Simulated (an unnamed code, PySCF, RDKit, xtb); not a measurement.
Complex: C2H2 (SMILES C#C) (first 4 atoms) with C2H2 (SMILES C#C); geometry from B3LYP-D3(BJ)/def2-TZVP.
(charge 0, multiplicity 1):
```tsv
atom	x (Å)	y (Å)	z (Å)
C	0.7375	-0.1307	-0.6673
C	-0.4347	0.0978	-0.7500
H	1.7786	-0.3337	-0.5954
H	-1.4755	0.3007	-0.8253
C	-0.1094	0.0111	3.0131
C	-0.1944	0.0196	4.2076
H	-0.0340	0.0034	1.9506
H	-0.2697	0.0269	5.2674
```

Counterpoise-corrected where a basis set is named; no monomer relaxation.

Frozen-core correlation.

Run with the unnamed code (Gaussian basis) for Hartree–Fock, density functionals and correlated methods; PySCF for M06-2X, the dispersion terms; RDKit for the force fields; xtb for the GFN methods. Each number belongs to the level named beside it.

```
level                      interaction energy (kcal/mol)
-------------------------  -----------------------------
MMFF94                                              0.47
GFN-FF                                             -0.89
GFN1-xTB                                           -0.64
HF/aug-cc-pVTZ                                     -0.42
revPBE-D4/def2-TZVPPD                              -1.56
r2SCAN-D3(BJ)/def2-TZVPPD                          -1.49
r2SCAN-D4/def2-TZVPPD                              -1.45
M06-2X/def2-TZVPPD                                   ___
B2PLYP/def2-TZVPPD                                   ___
```

Question: Complete the blanks.

Answer: 
- M06-2X/def2-TZVPPD, interaction energy (kcal/mol): -1.31
- B2PLYP/def2-TZVPPD, interaction energy (kcal/mol): -0.98

The unnamed code is a quantum-chemistry and plane-wave program.
